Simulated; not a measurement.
# bcc Be (high-temperature phase)

Computed with PBE-D4 (PAW).

Run with plane-wave cutoff 500 eV, scalar-relativistic PAW data made under PBE.

Cell: relaxed at this level.

```
Item                       Result
-------------------  ------------
volume per atom      7.68 Å³/atom
lattice parameter a       2.485 Å
```

Note: symmetry holds this phase in the static calculation, where it need not be a minimum; the relaxation could not lower the start's symmetry, so the cell can be a saddle point above a distorted one.

The computed numbers hold no vibrational or temperature effects.
